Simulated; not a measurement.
**AlMgH3 (singlet): trial inputs and their diagnosis at scale of all distances = 0.893**

1 input is run for AlMgH3 (singlet) as typed; the log has to tell whether the result can be used and what must change.

Program: an electronic-structure code, Gaussian basis. Level of theory: the settings change from run to run. These are calculated values, not measurements.

23 further runs of the same task are left out: 1 for a known fault of the program, 16 that didn't finish, 6 set aside as unsound or not needed.

## Step 1: The system

The geometry derives from a PBE0/def2-TZVP stationary point (not a proven minimum). All distances are scaled together.

5 atoms, charge 0, spin multiplicity 1.

Atoms are counted from 1 here; the program's logs count them from 0.

Bond lengths: Al1–Mg2 2.448 Å, Al1–H3 1.431 Å, Al1–H4 1.431 Å, Mg2–H5 1.532 Å. Angles: Mg2–Al1–H3 123.4°, Mg2–Al1–H4 123.4°, H3–Al1–H4 113.1°, Al1–Mg2–H5 180.0°.

## Step 2: Try 1

Contents of in.yaml:

```yaml
crystal:
  periodic: [false, false, false]
  atoms:
    - {symbol: Al, position_ang: [0.000000, 0.000000, 1.139987]}
    - {symbol: Mg, position_ang: [0.000000, 0.000000, -1.307692]}
    - {symbol: H, position_ang: [0.000000, 1.193858, 1.928317]}
    - {symbol: H, position_ang: [0.000000, -1.193858, 1.928317]}
    - {symbol: H, position_ang: [0.000000, 0.000000, -2.839846]}
basis:
  gaussian: {orbitals: "6-31G*"}
magnetization: {spin_polarized: false}
hamiltonian: {xc: {name: r2SCAN}}
correlation: {method: fic_mrcisd_q, electrons: outside_noble_gas}
accuracy: high
```

Run with:

```console
dft run in.yaml --threads 1 --pin off --events-out ev --progress --plain --max-ram 2393MiB
```

Log:

```text
Error: this correlation method needs an active space: name one as the reference
```

Run time: 0.03 s. Hardware: 1 thread of Arm Neoverse V1, shared host.

**Diagnosis.** The run was refused. This method needs an active space and has none. To mend it, add an active_space block.

## Step 3: How the runs ended

```
try                  level    ended                                           cause    time
  1  'fic_mrcisd_q'/6-31G*  refused  this method needs an active space and has none  0.03 s
```

1 refused.
